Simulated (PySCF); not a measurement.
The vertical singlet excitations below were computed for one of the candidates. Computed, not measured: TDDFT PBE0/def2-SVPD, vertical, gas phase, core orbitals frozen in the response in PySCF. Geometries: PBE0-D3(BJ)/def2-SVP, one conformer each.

```csv
state,ν̃ (cm⁻¹),f,"main configurations (H = HOMO, L = LUMO)"
S1,35780,0.0001,H→L (98%)
S2,57390,0.108,"H-1→L (50%), H→L+1 (30%), H→L+2 (15%)"
S3,59570,0.0022,H-2→L (97%)
S4,59840,0.023,"H→L+1 (60%), H→L+2 (28%), H-1→L (9%)"
S5,60080,0.200,"H→L+2 (54%), H-1→L (34%)"
S6,63360,0.019,H→L+4 (92%)
S7,63720,0.012,H→L+3 (97%)
S8,68460,0.0098,"H-1→L+1 (91%), H-1→L+2 (8%)"
S9,69710,0.0058,"H-1→L+2 (90%), H-1→L+1 (8%)"
S10,71340,0.026,"H-3→L (88%), H→L+5 (9%)"
```

Orbital energies (eV): HOMO-3 -10.81, HOMO-2 -9.47, HOMO-1 -8.90, HOMO -7.46, LUMO -0.70, LUMO+1 0.81, LUMO+2 1.05.

Problem. Which candidate is it?
A. `C1(CC1)C=O`
B. `COC1C=C1`
C. `O1CC=CC1`

Solution. A. Its S1, at 4.44 eV, is the lowest among the candidates; the nearest of the others has S1 at 5.61 eV. S1 is HOMO→LUMO (98%). S1 has the pattern of n→π* at C=O. At the same level the other candidates give, for their lowest levels:
- `COC1C=C1`: 5.61 eV (f 0.002); 6.56 eV (f 0.014); 7.08 eV (f 0.022); 7.11 eV (f 0.054); 7.70 eV (f 0.019); T1 4.47 eV; HOMO -7.29, LUMO -0.14 eV
- `C1=CCOC1`: 5.95 eV (f 0.084); 6.40 eV (f 0.005); 7.18 eV (f 0.000); 7.37 eV (f 0.036); 7.59 eV (f 0.008); T1 4.20 eV; HOMO -6.77, LUMO 0.22 eV

Conformer computed: `[O:1]=[CH:2][CH:3]1[CH2:4][CH2:5]1`: O1–C2–C3–C4 145°.
Triplets come from the Tamm–Dancoff approximation.

Cost: 3 timed runs behind this (TDDFT PBE0/def2-SVPD; inputs of 11 atoms) took 17 to 62 s of wall time each, on one thread (processor not recorded).
